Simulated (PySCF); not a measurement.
# NH3: NMR shifts at several levels of theory

How much do the NMR shifts of NH3 (`N`) depend on the level of theory, and what does each level cost?

Programs: PySCF 2.14.0, with density-fitted response routines of our own. Each step states its level of theory. These are calculated values for one molecule in the gas phase, unless marked as measured. Atoms are numbered from 0 throughout.

## (1) The molecule as given

4 atoms, charge 0, multiplicity 1; geometry from: GFN2-xTB.

Bonds of the start (Å): N0–H1 1.01, N0–H2 1.01, N0–H3 1.01.

## (2) NMR shieldings: mPW1PW91/def2-SVPD

The job: settings as JSON, then the geometry in Å.

```
{"job": {"kind": "nmr", "xc": "mPW1PW91", "basis": "def2-SVPD", "pop": false}, "charge": 0, "multiplicity": 1}
N      0.005567     0.002694     0.269341
H      0.924501    -0.196064    -0.106804
H     -0.630350    -0.700539    -0.086466
H     -0.289484     0.898682    -0.098925
```

Method: GIAO mPW1PW91/def2-SVPD NMR shielding, non-relativistic, gas phase.

Run with:

```bash
$ OMP_NUM_THREADS=1 python probes_run.py task.json out
```

The driver reads the jobs from task.json and runs them one after another.

Log:

```text
coarse grid: 2928 points
cycle   1  E = -56.4762393896  dE = -9.547e-02  |g| = 3.522e-01  |ddm| = 1.805e+00
cycle   2  E = -56.4544601402  dE =  2.178e-02  |g| = 4.750e-01  |ddm| = 1.052e+00
cycle   3  E = -56.5048166849  dE = -5.036e-02  |g| = 1.510e-02  |ddm| = 5.181e-01
cycle   4  E = -56.5048656919  dE = -4.901e-05  |g| = 2.189e-03  |ddm| = 1.416e-02
cycle   5  E = -56.5048667065  dE = -1.015e-06  |g| = 2.933e-04  |ddm| = 5.719e-03
final grid: 27112 points
cycle   6  E = -56.5070541590  dE = -4.954e-06  |g| = 3.950e-03  |ddm| = 1.282e-02
cycle   7  E = -56.5070514602  dE =  2.699e-06  |g| = 5.346e-03  |ddm| = 9.263e-03
cycle   8  E = -56.5070575798  dE = -6.120e-06  |g| = 6.417e-05  |ddm| = 5.342e-03
cycle   9  E = -56.5070575808  dE = -1.076e-09  |g| = 1.954e-05  |ddm| = 1.299e-04
cycle  10  E = -56.5070575809  dE = -1.038e-10  |g| = 1.350e-06  |ddm| = 2.199e-05
converged SCF energy = -56.5070575809

GIAO shielding tensors (ppm)
atom      isotropic    diamagn.    paramagn.     s11        s22        s33       span
  0 N      268.154     299.008     -30.854    239.198    282.624    282.641     43.442
  1 H       31.791      30.009       1.782     26.288     27.320     41.764     15.476
  2 H       31.787      30.009       1.778     26.286     27.317     41.760     15.474
  3 H       31.788      30.009       1.779     26.287     27.317     41.761     15.474
```

Wall time 0.65 s (1 thread of Intel Xeon at 2.30GHz, shared host).

The references, computed at this level on geometries of the same kind, shield at (ppm): 1H TMS 31.93, 15N NH3 268.2. Their shielding less the atom's gives the shift. The references are single molecules in the gas phase, so shifts against H2O, NH3, PH3, H3PO4 or CFCl3 are not on the usual liquid scales and can be off by tens of ppm. This molecule is itself the reference for 15N, where its shift is zero by definition. Atoms listed in one row are averaged.

| atoms | environment | σ (ppm) | δ (ppm) |
| --- | --- | --- | --- |
| H1, H2, H3 | hydrogen on a nitrogen | 31.79 | 0.14 |
| N0 | nitrogen bonded to 3 H | 268.2 | 0.0 |

## (3) NMR shieldings: WP04/def2-SVPD

The job: settings as JSON, then the geometry in Å.

```
{"job": {"kind": "nmr", "xc": "WP04", "basis": "def2-SVPD", "pop": false}, "charge": 0, "multiplicity": 1}
N      0.005567     0.002694     0.269341
H      0.924501    -0.196064    -0.106804
H     -0.630350    -0.700539    -0.086466
H     -0.289484     0.898682    -0.098925
```

Method: GIAO WP04/def2-SVPD NMR shielding, non-relativistic, gas phase.

Log:

```text
coarse grid: 2928 points
cycle   1  E = -57.8057430932  dE = -5.741e-02  |g| = 5.647e-01  |ddm| = 1.906e+00
cycle   2  E = -57.7045229383  dE =  1.012e-01  |g| = 8.596e-01  |ddm| = 1.646e+00
cycle   3  E = -57.8761859267  dE = -1.717e-01  |g| = 1.954e-02  |ddm| = 9.690e-01
cycle   4  E = -57.8762859087  dE = -9.998e-05  |g| = 3.575e-03  |ddm| = 3.683e-02
cycle   5  E = -57.8762885370  dE = -2.628e-06  |g| = 5.997e-04  |ddm| = 5.114e-03
final grid: 27112 points
cycle   6  E = -57.8795272372  dE = -9.144e-06  |g| = 5.280e-03  |ddm| = 2.138e-02
cycle   7  E = -57.8795194894  dE =  7.748e-06  |g| = 8.012e-03  |ddm| = 1.288e-02
cycle   8  E = -57.8795333203  dE = -1.383e-05  |g| = 9.606e-05  |ddm| = 8.386e-03
cycle   9  E = -57.8795333222  dE = -1.890e-09  |g| = 2.398e-05  |ddm| = 1.177e-04
cycle  10  E = -57.8795333224  dE = -1.395e-10  |g| = 1.544e-06  |ddm| = 3.593e-05
converged SCF energy = -57.8795333224

GIAO shielding tensors (ppm)
atom      isotropic    diamagn.    paramagn.     s11        s22        s33       span
  0 N      256.174     294.297     -38.123    228.716    269.894    269.912     41.195
  1 H       31.835      29.994       1.842     26.522     27.886     41.099     14.577
  2 H       31.832      29.994       1.838     26.520     27.882     41.094     14.574
  3 H       31.833      29.994       1.839     26.521     27.883     41.095     14.575
```

Run time: 0.43 s. Hardware: 1 thread of Intel Xeon at 2.30GHz, shared host.

This run: δ N0 0.0, H1 0.33 ppm (means over like atoms).

## (4) Shielding tensors: B97-2/def2-SVPD

The job: settings as JSON, then the geometry in Å.

```
{"job": {"kind": "nmr", "xc": "B97-2", "basis": "def2-SVPD", "pop": false}, "charge": 0, "multiplicity": 1}
N      0.005567     0.002694     0.269341
H      0.924501    -0.196064    -0.106804
H     -0.630350    -0.700539    -0.086466
H     -0.289484     0.898682    -0.098925
```

With the program's defaults for keys left out, this is: GIAO B97-2/def2-SVPD NMR shielding, non-relativistic, gas phase.

Log:

```text
coarse grid: 2928 points
cycle   1  E = -56.4723978999  dE = -9.389e-02  |g| = 3.575e-01  |ddm| = 1.803e+00
cycle   2  E = -56.4462552425  dE =  2.614e-02  |g| = 4.974e-01  |ddm| = 1.070e+00
cycle   3  E = -56.5019531578  dE = -5.570e-02  |g| = 1.444e-02  |ddm| = 5.362e-01
cycle   4  E = -56.5019986255  dE = -4.547e-05  |g| = 2.354e-03  |ddm| = 1.322e-02
cycle   5  E = -56.5019997659  dE = -1.140e-06  |g| = 3.273e-04  |ddm| = 4.820e-03
final grid: 27112 points
cycle   6  E = -56.5022714529  dE = -7.432e-06  |g| = 8.131e-04  |ddm| = 2.450e-02
cycle   7  E = -56.5022714318  dE =  2.113e-08  |g| = 9.287e-04  |ddm| = 1.253e-03
cycle   8  E = -56.5022716138  dE = -1.820e-07  |g| = 1.060e-04  |ddm| = 1.019e-03
cycle   9  E = -56.5022716164  dE = -2.662e-09  |g| = 2.198e-05  |ddm| = 1.451e-04
cycle  10  E = -56.5022716165  dE = -1.207e-10  |g| = 1.343e-06  |ddm| = 3.561e-05
converged SCF energy = -56.5022716165

GIAO shielding tensors (ppm)
atom      isotropic    diamagn.    paramagn.     s11        s22        s33       span
  0 N      267.162     298.819     -31.657    238.315    281.577    281.594     43.279
  1 H       31.861      30.126       1.736     26.389     27.452     41.742     15.353
  2 H       31.858      30.126       1.732     26.388     27.449     41.738     15.350
  3 H       31.859      30.126       1.733     26.388     27.450     41.739     15.351
```

Run time: 0.43 s. Hardware: 1 thread of Intel Xeon at 2.30GHz, shared host.

In short: δ N0 0.0, H1 0.14 ppm (means over like atoms).

## (5) Nuclear shieldings: BHandHLYP/def2-SVPD

The job: settings as JSON, then the geometry in Å.

```
{"job": {"kind": "nmr", "xc": "BHandHLYP", "basis": "def2-SVPD", "pop": false}, "charge": 0, "multiplicity": 1}
N      0.005567     0.002694     0.269341
H      0.924501    -0.196064    -0.106804
H     -0.630350    -0.700539    -0.086466
H     -0.289484     0.898682    -0.098925
```

Level: GIAO BHandHLYP/def2-SVPD NMR shielding, non-relativistic, gas phase.

Log:

```text
coarse grid: 2928 points
cycle   1  E = -56.4617584924  dE = -1.190e-01  |g| = 2.882e-01  |ddm| = 1.816e+00
cycle   2  E = -56.4644814207  dE = -2.723e-03  |g| = 2.782e-01  |ddm| = 8.079e-01
cycle   3  E = -56.4811791795  dE = -1.670e-02  |g| = 1.794e-02  |ddm| = 3.245e-01
cycle   4  E = -56.4812508262  dE = -7.165e-05  |g| = 2.441e-03  |ddm| = 2.060e-02
cycle   5  E = -56.4812528816  dE = -2.055e-06  |g| = 2.834e-04  |ddm| = 7.131e-03
final grid: 27112 points
cycle   6  E = -56.4835800723  dE = -3.111e-06  |g| = 1.831e-03  |ddm| = 1.434e-02
cycle   7  E = -56.4835800738  dE = -1.490e-09  |g| = 1.899e-03  |ddm| = 3.183e-03
cycle   8  E = -56.4835808346  dE = -7.608e-07  |g| = 4.945e-05  |ddm| = 2.057e-03
cycle   9  E = -56.4835808364  dE = -1.819e-09  |g| = 1.035e-05  |ddm| = 1.101e-04
cycle  10  E = -56.4835808365  dE = -6.938e-11  |g| = 2.446e-06  |ddm| = 1.887e-05
converged SCF energy = -56.4835808365

GIAO shielding tensors (ppm)
atom      isotropic    diamagn.    paramagn.     s11        s22        s33       span
  0 N      267.806     295.941     -28.135    240.125    281.637    281.656     41.532
  1 H       31.719      29.832       1.887     26.132     27.183     41.842     15.710
  2 H       31.716      29.832       1.883     26.130     27.179     41.837     15.707
  3 H       31.717      29.832       1.884     26.131     27.180     41.839     15.708
```

Wall time 0.39 s (1 thread of Intel Xeon at 2.30GHz, shared host).

In short: δ N0 0.0, H1 0.37 ppm (means over like atoms).

## (6) Shielding tensors: CAM-B3LYP/def2-SVPD

The job: settings as JSON, then the geometry in Å.

```
{"job": {"kind": "nmr", "xc": "CAM-B3LYP", "basis": "def2-SVPD", "pop": false}, "charge": 0, "multiplicity": 1}
N      0.005567     0.002694     0.269341
H      0.924501    -0.196064    -0.106804
H     -0.630350    -0.700539    -0.086466
H     -0.289484     0.898682    -0.098925
```

Method: GIAO CAM-B3LYP/def2-SVPD NMR shielding, non-relativistic, gas phase.

Log:

```text
coarse grid: 2928 points
cycle   1  E = -56.4648232301  dE = -1.141e-01  |g| = 3.222e-01  |ddm| = 1.868e+00
cycle   2  E = -56.4635065411  dE =  1.317e-03  |g| = 3.501e-01  |ddm| = 9.988e-01
cycle   3  E = -56.4893660667  dE = -2.586e-02  |g| = 1.803e-02  |ddm| = 3.920e-01
cycle   4  E = -56.4894348410  dE = -6.877e-05  |g| = 3.092e-03  |ddm| = 2.507e-02
cycle   5  E = -56.4894380084  dE = -3.167e-06  |g| = 4.489e-04  |ddm| = 1.260e-02
final grid: 27112 points
cycle   6  E = -56.4935531684  dE = -5.158e-06  |g| = 2.476e-03  |ddm| = 1.304e-02
cycle   7  E = -56.4935528791  dE =  2.893e-07  |g| = 2.795e-03  |ddm| = 4.424e-03
cycle   8  E = -56.4935544921  dE = -1.613e-06  |g| = 4.529e-05  |ddm| = 3.003e-03
cycle   9  E = -56.4935544934  dE = -1.264e-09  |g| = 1.219e-05  |ddm| = 1.566e-04
cycle  10  E = -56.4935544934  dE = -7.086e-11  |g| = 2.442e-06  |ddm| = 3.458e-05
converged SCF energy = -56.4935544934

GIAO shielding tensors (ppm)
atom      isotropic    diamagn.    paramagn.     s11        s22        s33       span
  0 N      269.524     292.202     -22.677    240.932    283.811    283.830     42.897
  1 H       31.687      29.463       2.224     26.161     27.177     41.724     15.563
  2 H       31.684      29.462       2.222     26.159     27.173     41.719     15.560
  3 H       31.685      29.463       2.222     26.160     27.174     41.720     15.561
```

It took 0.49 s on 1 thread of Intel Xeon at 2.30GHz, shared host.

This run: δ N0 0.0, H1 0.26 ppm (means over like atoms).

## (7) Shielding tensors: wB97X-D/def2-SVPD

The job: settings as JSON, then the geometry in Å.

```
{"job": {"kind": "nmr", "xc": "wB97X-D", "basis": "def2-SVPD", "pop": false}, "charge": 0, "multiplicity": 1}
N      0.005567     0.002694     0.269341
H      0.924501    -0.196064    -0.106804
H     -0.630350    -0.700539    -0.086466
H     -0.289484     0.898682    -0.098925
```

Level: GIAO wB97X-D/def2-SVPD NMR shielding, non-relativistic, gas phase.

Log:

```text
coarse grid: 2928 points
cycle   1  E = -56.4759616896  dE = -1.268e-01  |g| = 3.142e-01  |ddm| = 1.807e+00
cycle   2  E = -56.4822226323  dE = -6.261e-03  |g| = 2.951e-01  |ddm| = 8.328e-01
cycle   3  E = -56.5001145886  dE = -1.789e-02  |g| = 1.769e-02  |ddm| = 2.725e-01
cycle   4  E = -56.5002005718  dE = -8.598e-05  |g| = 4.493e-03  |ddm| = 4.342e-02
cycle   5  E = -56.5002103005  dE = -9.729e-06  |g| = 6.319e-04  |ddm| = 2.761e-02
final grid: 27112 points
cycle   6  E = -56.5040023259  dE = -1.343e-05  |g| = 4.262e-03  |ddm| = 5.186e-02
cycle   7  E = -56.5040027790  dE = -4.531e-07  |g| = 4.216e-03  |ddm| = 8.200e-03
cycle   8  E = -56.5040064106  dE = -3.632e-06  |g| = 1.494e-04  |ddm| = 5.506e-03
cycle   9  E = -56.5040064358  dE = -2.520e-08  |g| = 3.977e-05  |ddm| = 2.878e-03
cycle  10  E = -56.5040064381  dE = -2.295e-09  |g| = 1.236e-05  |ddm| = 7.917e-04
cycle  11  E = -56.5040064383  dE = -1.651e-10  |g| = 1.307e-06  |ddm| = 1.852e-04
converged SCF energy = -56.5040064383

GIAO shielding tensors (ppm)
atom      isotropic    diamagn.    paramagn.     s11        s22        s33       span
  0 N      268.470     296.224     -27.754    239.976    282.712    282.724     42.748
  1 H       31.779      29.713       2.066     26.256     27.311     41.770     15.513
  2 H       31.777      29.715       2.062     26.255     27.309     41.766     15.511
  3 H       31.777      29.714       2.063     26.256     27.309     41.767     15.511
```

Run time: 0.5 s. Hardware: 1 thread of Intel Xeon at 2.30GHz, shared host.

Key values: δ N0 0.0, H1 0.22 ppm (means over like atoms).

(Part 1 of 2 ends here.)
